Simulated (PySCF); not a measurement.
CH$_{3}$F, charge -1, doublet, at the geometry of the source list (a state made from the parent by changing its charge; the spin is typed, not shown lowest) (in this run its highest filled SCF level lies above zero, so its values depend strongly on the basis, on diffuse functions most of all); MP2/cc-pVDZ (PySCF).

A correct input:

The PySCF input:
```python
from pyscf import gto, scf, mp

mol = gto.Mole()
mol.atom = '''
    C    -0.068600    0.010300    0.007200
    F     1.272400   -0.191100   -0.132900
    H    -0.326100   -0.144400    1.055800
    H    -0.290900    1.033000   -0.300300
    H    -0.586800   -0.707800   -0.629800
'''
mol.basis = 'cc-pvdz'
mol.charge = -1
mol.spin = 1
mol.verbose = 4
mol.build()

mf = scf.UHF(mol)
mf.kernel()

pt = mp.MP2(mf)
pt.kernel()
print('E(MP2) = %.10f' % pt.e_tot)
```

It converges to -139.21431 Eh.

Edit:
```diff
 mol.atom = '''
-    C    -0.068600    0.010300    0.007200
-    F     1.272400   -0.191100   -0.132900
-    H    -0.326100   -0.144400    1.055800
-    H    -0.290900    1.033000   -0.300300
-    H    -0.586800   -0.707800   -0.629800
+C    -0.12963521    0.01946418    0.01360603
+F     2.40448752   -0.36112666   -0.25114460
+H    -0.61623969   -0.27287645    1.99517284
+H    -0.54972133    1.95208709   -0.56748476
+H    -1.10889129   -1.33754815   -1.19014951
 '''
```

What does the program do after this edit?

Coordinates in bohr were typed where the program reads ångström. The run doesn't converge: `SCF not converged.`.

Edit:
```diff
 '''
-mol.basis = 'cc-pvdz'
+mol.basis = 'cc-pvvdz'
 mol.charge = -1
```

Predict the outcome of the edited job.

The basis name is misspelt as cc-pvvdz. The program stops before any SCF cycle: `pyscf.lib.exceptions.BasisNotFoundError: cc-pvvdz`.

Edit:
```diff
 mol.atom = '''
-    C    -0.068600    0.010300    0.007200
-    F     1.272400   -0.191100   -0.132900
-    H    -0.326100   -0.144400    1.055800
-    H    -0.290900    1.033000   -0.300300
-    H    -0.586800   -0.707800   -0.629800
+C    -0.06860000    0.01030000    0.00720000
+F     1.27240000   -0.19110000   -0.13290000
+H    -0.32610000   -0.14440000    1.05580000
+H    -0.16863500    0.47051500   -0.13117500
+H    -0.58680000   -0.70780000   -0.62980000
 '''
```

Predict the outcome of the edited job.

Atom 4 was placed far too close to atom 1. The run ends without an error, but with the wrong result: -138.17713 Eh against -139.21431 Eh for the correct input (650.8 kcal/mol). Signs: nuclear repulsion 42.12 Eh in place of 37.75 Eh; MP2 correlation energy -0.3460 Eh in place of -0.3514 Eh.
